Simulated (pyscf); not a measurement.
# Four-centre exchange: TeH₂ + H₃C–Cd–CH₃ → H₃C–Cd–TeH + methane (CH₄)

Gas phase, singlet surface, charge 0. Bonds broken: Te1–H2, Cd4–C5. Bonds formed: Te1–Cd4, H2–C5. Structures and frequencies: ωB97X-D3(BJ)/def2-SVP in PySCF.

Transition state (Å):

```xyz
12

Te     0.3546    -1.9977     1.3672
H      0.3798    -0.8596    -0.1618
H     -1.0120    -2.7299     0.7742
Cd    -0.8941     0.5809     0.4973
C      0.3046     0.1790    -1.3994
C     -2.2289     1.7353     1.6587
H      0.9809    -0.6371    -1.7028
H     -0.4984     0.2075    -2.1557
H      0.8961     1.1085    -1.4660
H     -2.9121     1.0706     2.2089
H     -2.8246     2.4246     1.0421
H     -1.6644     2.3280     2.3954
```

One imaginary mode, 1221i cm⁻¹; descent along it reached the two sides named, in the forms told below.

```csv
bond,change,reactant side (Å),saddle,product side
Te1–H2,breaks,1.656,1.906,3.7
Cd4–C5,breaks,2.124,2.279,3.3
Te1–Cd4,forms,3.3,3.0,2.6
H2–C5,forms,3.8,1.617,1.100
```

Electronic energies relative to the separated reactants (kcal/mol):

```tsv
level	barrier	reaction energy	reverse barrier
ωB97X-D3(BJ)/def2-TZVP	15.6	-43.9	59.5
PBE/def2-TZVP	14.9	-37.6	52.5
r²SCAN/def2-TZVP	14.2	-39.2	53.5
B3LYP-D3(BJ)/def2-TZVP	17.6	-39.3	56.8
PBE0-D3(BJ)/def2-TZVP	14.3	-39.8	54.1
M06-2X/def2-TZVP	15.9	-41.5	57.5
ωB97M-D3(BJ)/def2-TZVP	20.5	-38.1	58.5
HF/def2-TZVP	34.0	-44.5	78.5
```

With ωB97M-D3(BJ)/def2-TZVP energies and thermal terms (ideal gas, 1 atm, RRHO with modes under 100 cm⁻¹ raised to 100, one conformer, R ln 2 for chiral ones without a mode under 150 cm⁻¹), in kcal/mol:

| T (K) | ΔH‡ | ΔG‡ | ΔH | ΔG |
|---|---|---|---|---|
| 298 | 19.9 | 28.7 | -35.1 | -35.2 |
| 600 | 20.6 | 37.5 | -35.4 | -35.2 |
| 900 | 21.3 | 45.7 | -35.8 | -35.1 |
| 1200 | 22.1 | 53.8 | -36.1 | -34.8 |

On the reactant side the descent ends in an adduct with a Cd–Te contact (not fully relaxed), 5.8 kcal/mol under the separated species and 21.4 kcal/mol under the saddle at ωB97X-D3(BJ)/def2-TZVP. What is counted as formed (Cd–Te) is already present as a longer contact in the reactant adduct; forming that adduct is a step of its own. One saddle was located; it need not be the lowest between these sides. Elements past Kr carry the def2 core potentials, without spin-orbit coupling.
